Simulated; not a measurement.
**Interaction energy ladder**

The pair of CO₂ (SMILES O=C=O, atoms 1–3) and OCS (SMILES O=C=S, atoms 4–6), both closed shells, in one local arrangement (a lower one may exist), relaxed at PBE0-D4/def2-TZVP:

O1  (0.130, 0.871, -2.474)
C2  (-0.013, -0.109, -1.877)
O3  (-0.157, -1.093, -1.284)
O4  (0.170, 1.056, 1.019)
C5  (0.030, 0.208, 1.789)
S6  (-0.160, -0.934, 2.828)
(Å)

Computed with an electronic-structure code (basis: def2-TZVPPD, with def2-QZVPPD for the basis limit); correlated methods freeze the cores. B3LYP uses VWN-RPA correlation. Extrapolation: Hartree–Fock as exp(−7.88 √X), correlation as X^−2.97. Interaction energies count from these two fragments, frozen as in the pair, with the counterpoise correction; negative means bound.

What is the interaction energy by CCSD(T) at an estimated basis limit (MP2 extrapolated from triple and quadruple zeta, plus CCSD(T) − MP2 in triple zeta)? (Judge from chemistry; the value comes from the calculation.)

Computed: -1.33 kcal/mol. Hartree–Fock alone gives -0.11 kcal/mol at the basis limit. It counts from the two fragments frozen as in the pair.

The same quantity by other methods in triple zeta, and each one's difference from that estimate:
```json
{"method": "PBE-D4", "E_int (kcal/mol)": "-1.38", "difference": "-0.05"}
{"method": "revPBE-D4", "E_int (kcal/mol)": "-1.38", "difference": "-0.05"}
{"method": "BLYP-D4", "E_int (kcal/mol)": "-1.35", "difference": "-0.03"}
{"method": "r2SCAN-D4", "E_int (kcal/mol)": "-1.38", "difference": "-0.05"}
{"method": "B97M-V", "E_int (kcal/mol)": "-1.19", "difference": "0.14"}
{"method": "PBE0-D4", "E_int (kcal/mol)": "-1.33", "difference": "0.00"}
{"method": "B3LYP-D4", "E_int (kcal/mol)": "-1.46", "difference": "-0.13"}
{"method": "HSE06-D4", "E_int (kcal/mol)": "-1.32", "difference": "0.01"}
{"method": "wB97X-V", "E_int (kcal/mol)": "-1.30", "difference": "0.02"}
{"method": "wB97M-V", "E_int (kcal/mol)": "-1.28", "difference": "0.05"}
{"method": "B2PLYP", "E_int (kcal/mol)": "-0.60", "difference": "0.73"}
{"method": "HF", "E_int (kcal/mol)": "-0.10", "difference": "1.23"}
{"method": "MP2", "E_int (kcal/mol)": "-1.18", "difference": "0.15"}
{"method": "CCSD", "E_int (kcal/mol)": "-0.96", "difference": "0.37"}
{"method": "CCSD(T)", "E_int (kcal/mol)": "-1.17", "difference": "0.16"}
```
Differences are method less estimate.

Basis-set superposition shift (counterpoise-corrected less uncorrected): CCSD(T) 0.37; MP2 0.36; HF 0.02; PBE0-D4 0.03; wB97M-V 0.02 kcal/mol.

No T1 diagnostic of these runs exceeds 0.021.

For scale, one of the runs: CCSD(T)/def2-TZVPPD, 245 basis functions, launched by `dft run in.yaml --threads 4 --pin off --events-out ev --progress --plain --max-ram 9574MiB`. The run took 2.3 min on 4 CPU threads of an Arm Neoverse V2 (shared host), with 5.2 GiB of host memory at its peak.
